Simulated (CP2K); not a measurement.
# OH− (hydroxide) at PBE0/TZV2P-MOLOPT-PBE0-GTH (core potential)

What is the energy change on altering one bond length of OH− (hydroxide) at PBE0/TZV2P-MOLOPT-PBE0-GTH (core potential)? 

The results are computed with CP2K 2026.2.

1 further run of the same task is left out (it didn't finish).

## (1) The molecule

The species is OH− (2 atoms), meant as a singlet with charge -1. As SMILES, `[OH-]`. The coordinates come from a PBE0-D4/def2-TZVPD relaxation.

Bond lengths: O1–H2 0.964 Å.

## (2) The energy at PBE0/TZV2P-MOLOPT-PBE0-GTH (core potential)

The input, job.inp:

```
&force_eval
  method Quickstep
  &dft
    basis_set_file_name BASIS_MOLOPT_UZH
    basis_set_file_name BASIS_ADMM_UZH
    potential_file_name POTENTIAL_UZH
    charge -1
    &qs
      method GPW
      eps_default 1.0E-10
    &end qs
    &mgrid
      cutoff 400
      rel_cutoff 50
      ngrids 4
    &end mgrid
    &poisson
      periodic NONE
      poisson_solver WAVELET
    &end poisson
    &scf
      scf_guess ATOMIC
      eps_scf 1.0E-06
      max_scf 150
      added_mos 3
      &diagonalization
        algorithm STANDARD
      &end diagonalization
      &mixing
        method DIRECT_P_MIXING
        alpha 0.4
      &end mixing
    &end scf
    &xc
      &xc_functional
        &pbe
          scale_x 0.75
          scale_c 1.0
        &end pbe
      &end xc_functional
      &hf
        fraction 0.25
        &screening
          eps_schwarz 1.0E-09
        &end screening
        &memory
          max_memory 1050
        &end memory
      &end hf
    &end xc
    &auxiliary_density_matrix_method
      admm_type ADMMS
      exch_correction_func PBEX
    &end auxiliary_density_matrix_method
    &print
      &moments
        periodic F
        reference COM
        max_moment 1
      &end moments
      &mo ON
        energies T
        occupation_numbers T
        ndigits 6
        &each
          qs_scf 0
        &end each
        add_last NUMERIC
      &end mo
      &hirshfeld OFF
      &end hirshfeld
    &end print
  &end dft
  &subsys
    &cell
      abc 10.8 10.8 10.8
      periodic NONE
    &end cell
    &coord
      UNIT bohr
      O      0.7781892    -0.2490659     0.4015668
      H     -0.7781892     0.2490659    -0.4015668
    &end coord
    &topology
      &center_coordinates
      &end center_coordinates
    &end topology
    &kind O
      basis_set ORB TZV2P-MOLOPT-PBE0-GTH-q6
      basis_set AUX_FIT admm-tzp-q6
      potential GTH-PBE0-q6
    &end kind
    &kind H
      basis_set ORB TZV2P-MOLOPT-PBE0-GTH-q1
      basis_set AUX_FIT admm-tzp-q1
      potential GTH-PBE0-q1
    &end kind
  &end subsys
&end force_eval

&global
  project_name job
  run_type ENERGY
  print_level MEDIUM
&end global
```

On the command line:

```console
$ OMP_NUM_THREADS=1 cp2k.psmp job.inp > job.out
```

Output:

```text
CP2K| version string:                                       CP2K version 2026.2
[...]
 GLOBAL| Method name                                                        CP2K
[...]
 GLOBAL| Run type                                                         ENERGY
[...]
 DFT| Spin restricted Kohn-Sham (RKS) calculation                            RKS
 DFT| Multiplicity                                                             1
[...]
 DFT| Charge                                                                  -1
[...]
 FUNCTIONAL| PBE:
 QS| Method:                                                                 GPW
[...]
 QS| Density cutoff [a.u.]:                                                200.0
[...]
 QS| Relative density cutoff [a.u.]:                                        25.0
[...]
                             - Atoms:                                          2
[...]
                             - Spherical basis functions:                     43
[...]
 Number of electrons:                                                          8
[...]
     1 P_Mix/Diag. 0.40E+00    4.0     1.86030193       -15.7139992410 -1.57E+01
[...]
    14 DIIS/Diag.  0.29E-06    3.4     0.00000061       -16.5606093492 -1.73E-12
  *** SCF run converged in    14 steps ***
[...]
  Overlap energy of the core charge distribution:               0.00000003356203
  Self energy of the core charge distribution:                -42.57032883623186
  Core Hamiltonian energy:                                     12.33755400108400
  Hartree energy:                                              17.72121761909791
  Exchange-correlation energy:                                 -3.11004753809496
  Hartree-Fock Exchange energy:                                -0.93900462857955
  Total energy:                                               -16.56060934916243
[...]
                     Mulliken Population Analysis
 #  Atom  Element  Kind  Atomic population                           Net charge
       1     O        1          6.978516                             -0.978516
       2     H        2          1.021484                             -0.021484
 # Total charge                              8.000000                 -1.000000
[...]
  Dipole moment [Debye]
    X= -0.1082742E+01 Y=  0.3466433E+00 Z= -0.5588962E+00  Total=      1.2668291
 ENERGY| Total FORCE_EVAL ( QS ) energy [hartree]            -16.560609349162426
[...]
```

It took 50 s on 1 thread of Arm Neoverse V1, shared host; peak memory 1.1 GiB.

## (3) The distorted shape

The input, job.inp:

```
&global
 project_name job
 run_type ENERGY
 print_level MEDIUM
&end global
&force_eval
 method QUICKSTEP
 &dft
  basis_set_file_name BASIS_MOLOPT_UZH
  basis_set_file_name BASIS_ADMM_UZH
  potential_file_name POTENTIAL_UZH
  charge -1
  ! Quickstep
  &qs
   method GPW
   eps_default 1.0E-10
  &end qs
  &mgrid
   cutoff 400
   rel_cutoff 50
   ngrids 4
  &end mgrid
  ! cluster boundary conditions
  &poisson
   periodic NONE
   poisson_solver WAVELET
  &end poisson
  ! SCF settings
  &scf
   scf_guess ATOMIC
   eps_scf 1.0E-06
   max_scf 80
   added_mos 10
   &diagonalization
    algorithm STANDARD
   &end diagonalization
   &mixing
    method DIRECT_P_MIXING
    alpha 0.4
   &end mixing
  &end scf
  &xc
   &xc_functional
    &pbe
     scale_x 0.75
     scale_c 1.0
    &end pbe
   &end xc_functional
   ! exact exchange
   &hf
    fraction 0.25
    &screening
     eps_schwarz 1.0E-09
    &end screening
    &memory
     max_memory 1050
    &end memory
   &end hf
  &end xc
  &auxiliary_density_matrix_method
   admm_type ADMMS
   exch_correction_func PBEX
  &end auxiliary_density_matrix_method
  ! extra output
  &print
   &moments
    periodic F
    reference COM
    max_moment 1
   &end moments
   &mo ON
    energies T
    occupation_numbers T
    ndigits 6
    &each
     qs_scf 0
    &end each
    add_last NUMERIC
   &end mo
   &hirshfeld OFF
   &end hirshfeld
  &end print
 &end dft
 ! atoms, cell and kinds
 &subsys
  &cell
   abc 11.2 11.2 11.2
   periodic NONE
  &end cell
  &coord
   UNIT bohr
   O      1.5563406    -0.4981205     0.8031147
   H     -0.7781892     0.2490659    -0.4015668
  &end coord
  &topology
   &center_coordinates
   &end center_coordinates
  &end topology
  &kind O
   basis_set ORB TZV2P-MOLOPT-PBE0-GTH-q6
   basis_set AUX_FIT admm-tzp-q6
   potential GTH-PBE0-q6
  &end kind
  &kind H
   basis_set ORB TZV2P-MOLOPT-PBE0-GTH-q1
   basis_set AUX_FIT admm-tzp-q1
   potential GTH-PBE0-q1
  &end kind
 &end subsys
&end force_eval
```

On the command line:

```console
$ OMP_NUM_THREADS=1 cp2k.psmp -i job.inp -o job.out
```

Output:

```text
CP2K| version string:                                       CP2K version 2026.2
[...]
 GLOBAL| Method name                                                        CP2K
[...]
 GLOBAL| Run type                                                         ENERGY
[...]
 DFT| Spin restricted Kohn-Sham (RKS) calculation                            RKS
 DFT| Multiplicity                                                             1
[...]
 DFT| Charge                                                                  -1
[...]
 FUNCTIONAL| PBE:
 QS| Method:                                                                 GPW
[...]
 QS| Density cutoff [a.u.]:                                                200.0
[...]
 QS| Relative density cutoff [a.u.]:                                        25.0
[...]
                             - Atoms:                                          2
[...]
                             - Spherical basis functions:                     43
[...]
 Number of electrons:                                                          8
[...]
     1 P_Mix/Diag. 0.40E+00    4.0     2.28171327       -15.8916055017 -1.59E+01
[...]
    17 DIIS/Diag.  0.15E-06    3.4     0.00000068       -16.4793295130 -5.45E-12
  *** SCF run converged in    17 steps ***
[...]
  Overlap energy of the core charge distribution:               0.00000000000000
  Self energy of the core charge distribution:                -42.57032883623186
  Core Hamiltonian energy:                                     11.93443701284566
  Hartree energy:                                              18.04364285112525
  Exchange-correlation energy:                                 -2.99449907132639
  Hartree-Fock Exchange energy:                                -0.89258146936361
  Total energy:                                               -16.47932951295095
[...]
                     Mulliken Population Analysis
 #  Atom  Element  Kind  Atomic population                           Net charge
       1     O        1          6.958379                             -0.958379
       2     H        2          1.041621                             -0.041621
 # Total charge                              8.000000                 -1.000000
[...]
  Dipole moment [Debye]
    X= -0.1808602E+00 Y=  0.5807693E-01 Z= -0.9298685E-01  Total=      0.2114945
 ENERGY| Total FORCE_EVAL ( QS ) energy [hartree]            -16.479329512950951
[...]
```

It took 59 s on 1 thread of Arm Neoverse V1, shared host; peak memory 1.1 GiB.

## (4) Outcome

At PBE0/TZV2P-MOLOPT-PBE0-GTH (core potential):

```
                                                              quantity         value
                                             first shape: total energy  -16.56061 Eh
                                              first shape: HOMO energy       1.77 eV
                                              first shape: LUMO energy      10.13 eV
    first shape: HOMO–LUMO gap (to an unbound level, set by the basis)       8.37 eV
                                         distorted shape: total energy  -16.47933 Eh
                                          distorted shape: HOMO energy       1.34 eV
                                          distorted shape: LUMO energy       6.78 eV
distorted shape: HOMO–LUMO gap (to an unbound level, set by the basis)       5.45 eV
     energy change with the O1–H2 bond stretched from 0.964 to 1.445 Å      2.212 eV
```

With the O1–H2 bond stretched from 0.964 to 1.445 Å the energy rises by 2.21 eV (213 kJ/mol). The HOMO (first shape) lies at positive energy, 1.77 eV; only total energies tell whether the electron is bound. The HOMO (distorted shape) lies at positive energy, 1.34 eV; only total energies tell whether the electron is bound.
